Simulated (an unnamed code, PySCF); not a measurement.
Process, species as SMILES: CS (CH4S) [methanethiol] -> C[S] + H atom (the H-S bond at the site shown breaks; other sites are not compared here)
Each molecule is optimised on its own at B3LYP-D3(BJ)/def2-TZVP (unnamed code).
Geometry of the first species:
```xyz
6

C     -0.0402     1.1565     0.0077
S     -0.0524    -0.6664    -0.0048
H      1.2792    -0.8404     0.0008
H     -1.0838     1.4664     0.0045
H      0.4371     1.5427     0.9058
H      0.4463     1.5550    -0.8800
```

Quantity: bond dissociation energy (enthalpy at 298 K, with B3LYP-D3(BJ) rigid-rotor harmonic-oscillator terms from PySCF), in kcal/mol. Cores are frozen in the correlated levels unless marked. Open shells are spin-unrestricted. No spin-orbit coupling. No relativistic terms. CBS marks a two-point X^-3 extrapolation of the correlation energy; Hartree-Fock from the larger set. [CCSD(T)-MP2]/basis is that difference in the basis named.

From measured enthalpies of formation at 298 K: 87.4 kcal/mol (CS (CH4S) -5.5, G2/97 table; C[S] 29.8, G2/97 table; H atom 52.1, ATcT 1.112). It holds spin-orbit effects, which the calculations lack, and core correlation, which the frozen-core levels lack. This is an older compilation, not checked against later work.

| level | program | bond dissociation energy (kcal/mol) | error against measurement |
|---|---|---|---|
| HF/cc-pV(T+d)Z | unnamed code | 60.7 | -26.7 |
| M06-L/def2-TZVPD | PySCF | 84.2 | -3.2 |
| PBE0-D3(BJ)/def2-TZVPD | unnamed code + dftd3 | 83.6 | -3.8 |
| wB97X-V/def2-TZVPD | unnamed code | 85.5 | -1.9 |
| MP2/aug-cc-pV(D+d)Z | unnamed code | 81.6 | -5.8 |
| MP2/def2-SVP | unnamed code | 79.8 | -7.6 |
| CCSD/6-31G* | unnamed code | 73.1 | -14.3 |
| CCSD(T)/def2-TZVPP | unnamed code | 85.2 | -2.2 |
| CCSD(T)/def2-TZVPPD | unnamed code | 85.4 | -2.0 |
| RI-MP2/CBS(aug-cc-pV(T+d)Z,aug-cc-pV(Q+d)Z)+[CCSD(T)-MP2]/aug-cc-pV(T+d)Z | unnamed code | 87.5 | 0.1 |
